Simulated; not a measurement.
# SiH (SMILES [SiH]) at 6 levels

Wanted: a comparison of 6 runs (UBHLYP/3-21G, UBLYP/3-21G, UBHLYP/6-311G**, UPBE/6-311G**, UPBE0/6-311G**, UMP2/6-311G**) of SiH. 

The calculation is run with an electronic-structure code.

55 further runs of the same task are left out: 1 that didn't finish, 54 set aside as unsound or not needed.

## (1) Starting point

The species is SiH (2 atoms), meant as a doublet with charge 0. As SMILES, `[SiH]`. The H2–Si1 distance was set to 3.829 Å, away from the relaxed value.

## (2) The energy at UBHLYP/3-21G (run 1)

run.yaml

```yaml
crystal:
  periodic: [false, false, false]
  atoms:
    - {symbol: Si, position_ang: [0.000000, 0.000000, -2.305160]}
    - {symbol: H, position_ang: [-0.000000, -0.000000, 1.524140]}
basis:
  gaussian: {orbitals: 3-21G.json}
magnetization: {spin_polarized: true, initial_magnetization: 1}
hamiltonian: {xc: {name: BHLYP}}
accuracy: high
```

The basis set 3-21G is read from a file made from the Basis Set Exchange's data (not shown).

Command:

```console
$ dft run run.yaml --threads 1 --pin off --max-ram 3480MiB --events-out events.jsonl --progress --plain --runs-dir runs
```

Output:

```text
Warning: RAYON_NUM_THREADS=1 ignored (pool sized by the plan → 1); use --threads N
Functional definition: BHLYP
  name "BHLYP"
  parameter a = 0.5
  exchange = (1 - a)*b88_x + a*exact_x
  correlation = lyp_c
273 factors; integrals over basis functions are off by at most 3.7e-9 eV
mean field evaluation 1: about -7840.7857 eV, gradient 1.1e1 eV
mean field evaluation 2: about -7833.2695 eV, gradient 1.5e1 eV
mean field evaluation 4: about -7844.3015 eV, gradient 4.3e0 eV
mean field evaluation 8: about -7844.6506 eV, gradient 5.0e-1 eV
mean field evaluation 16: about -7846.5539 eV, gradient 1.9e-4 eV
mean field evaluation 32: about -7846.1757 eV, gradient 2.2e-6 eV
mean field -7846.55389083 eV, -288.3555369027 hartree, gradient 2.1e-8 eV, S^2 1.724186; 6 other end points of the search recorded, 0 dependent functions left out
reference -7846.55390930 eV, -288.3555375813 hartree; 8, 7 occupied and 7, 8 virtual orbitals, 273 factors
Total energy: -7846.55390930 eV, -288.3555375813 hartree
```

Run time: 2.2 s. Hardware: 1 thread of Arm Neoverse V2, shared host.

## (3) A single-point energy at UBLYP/3-21G (run 2)

Edit run.yaml of step 2 so:

```diff
@@ -8,3 +8,3 @@
 magnetization: {spin_polarized: true, initial_magnetization: 1}
-hamiltonian: {xc: {name: BHLYP}}
 accuracy: high
+hamiltonian: {xc: {name: BLYP}}
```

The basis set 3-21G is read from a file made from the Basis Set Exchange's data (not shown).

Command:

```console
$ dft run run.yaml --threads 1 --pin off --max-ram 3480MiB --events-out events.jsonl --progress --plain --runs-dir runs
```

Output, shortened:

```text
Warning: RAYON_NUM_THREADS=1 ignored (pool sized by the plan → 1); use --threads N
Functional definition: BLYP
  name "BLYP"
[...]
273 factors; integrals over basis functions are off by at most 3.7e-9 eV
[...]
mean field -7846.14741329 eV, -288.3405991285 hartree, gradient 5.1e-8 eV, S^2 1.667645; 15 other end points of the search recorded, 0 dependent functions left out
reference -7846.14745033 eV, -288.3406004898 hartree; 8, 7 occupied and 7, 8 virtual orbitals, 273 factors
Total energy: -7846.14745033 eV, -288.3406004898 hartree
```

Run time: 4.2 s. Hardware: 1 thread of Arm Neoverse V2, shared host.

Run 3 isn't shown in full; the table further down has it.

## (4) A single-point energy at UPBE/6-311G(d,p) (run 4)

molecule.yaml

```yaml
crystal:
  periodic: [false, false, false]
  atoms:
    - {symbol: Si, position_ang: [0.000000, 0.000000, -2.305160]}
    - {symbol: H, position_ang: [-0.000000, -0.000000, 1.524140]}
basis:
  gaussian:
    orbitals: 6-311G_st__st_-spherical.json
hamiltonian:
  xc: {name: PBE}
accuracy: high
magnetization:
  spin_polarized: true
  initial_magnetization: 1
```

The basis set 6-311G** is read from a file made from the Basis Set Exchange's data (not shown).

Command:

```console
$ dft run molecule.yaml --threads 1 --pin off --max-ram 3480MiB --events-out events.jsonl --progress --plain --runs-dir runs
```

Output, shortened:

```text
Warning: RAYON_NUM_THREADS=1 ignored (pool sized by the plan → 1); use --threads N
Functional definition: PBE
  name "PBE"
[...]
410 factors; integrals over basis functions are off by at most 8.5e-9 eV
[...]
mean field -7883.83462624 eV, -289.7255786594 hartree, gradient 7.3e-8 eV, S^2 1.708317; 15 other end points of the search recorded, 0 dependent functions left out
reference -7883.83462935 eV, -289.7255787736 hartree; 8, 7 occupied and 24, 25 virtual orbitals, 410 factors
Total energy: -7883.83462935 eV, -289.7255787736 hartree
```

Run time: 8.4 s. Hardware: 1 thread of Arm Neoverse V2, shared host; peak memory 0.095 GiB.

Run 5 isn't shown in full; the table further down has it.

## (5) A single-point energy at UMP2/6-311G(d,p) (run 6)

Edit molecule.yaml of step 4 so:

```diff
@@ -8,5 +8,6 @@
     orbitals: 6-311G_st__st_-spherical.json
-hamiltonian:
-  xc: {name: PBE}
 accuracy: high
+correlation:
+  method: mp2
+  frozen_orbitals: {H: 0, Si: 5}
 magnetization:
@@ -14 +15,2 @@
   initial_magnetization: 1
+total_charge: 0
```

The basis set 6-311G** is read from a file made from the Basis Set Exchange's data (not shown).

Command:

```console
$ dft run molecule.yaml --threads 1 --pin off --max-ram 3480MiB --events-out events.jsonl --progress --plain --runs-dir runs
```

Output, shortened:

```text
Warning: RAYON_NUM_THREADS=1 ignored (pool sized by the plan → 1); use --threads N
Functional definition: HF
  name "HF"
[...]
410 factors; integrals over basis functions are off by at most 8.5e-9 eV
[...]
mean field -7873.62773173 eV, -289.3504822045 hartree, gradient 2.6e-8 eV, S^2 1.743688; 16 other end points of the search recorded, 0 dependent functions left out
5 core orbitals not correlated: weight in the atoms' cores, before any rotation towards them, 1.000 or more for the frozen orbitals, at most 0.000 for the correlated occupied ones
reference -7873.62773173 eV, -289.3504822045 hartree; 3, 2 occupied and 24, 25 virtual orbitals, 410 factors
second order -1.14462159 eV of doubles, -0.00000000 eV of singles
Total energy: -7874.77235332 eV, -289.3925462721 hartree
```

Run time: 0.62 s. Hardware: 1 thread of Arm Neoverse V2, shared host.

## (6) The series

```
run            level  frozen core orbitals  energy (Eh)   ⟨S²⟩  wall time
  1     UBHLYP/3-21G                     –  -288.355538  1.724      2.2 s
  2      UBLYP/3-21G                     –  -288.340600  1.668      4.2 s
  3  UBHLYP/6-311G**                     –  -289.878400  1.718      3.6 s
  4    UPBE/6-311G**                     –  -289.725579  1.708      8.4 s
  5   UPBE0/6-311G**                     –  -289.752609  1.726        6 s
  6    UMP2/6-311G**                     5  -289.392546  1.744     0.62 s
```

## (7) What came out

| quantity | value |
| --- | --- |
| run 6: total energy | -289.39255 Eh |
| run 6: correlation energy (5 core orbitals frozen) | -42.1 mEh |
| run 6: ⟨S²⟩ of the reference determinant | 1.744 |

In words: Totals of different functionals can't be ranked against each other. Spin contamination of the reference: run 6 ⟨S²⟩ = 1.74, run 5 ⟨S²⟩ = 1.73, run 1 ⟨S²⟩ = 1.72, run 3 ⟨S²⟩ = 1.72, run 4 ⟨S²⟩ = 1.71, run 2 ⟨S²⟩ = 1.67. Where it is this large, the reference is a mixture of spin states, and values that rest on it are in doubt. All runs together took 25 s, the longest 8.4 s.
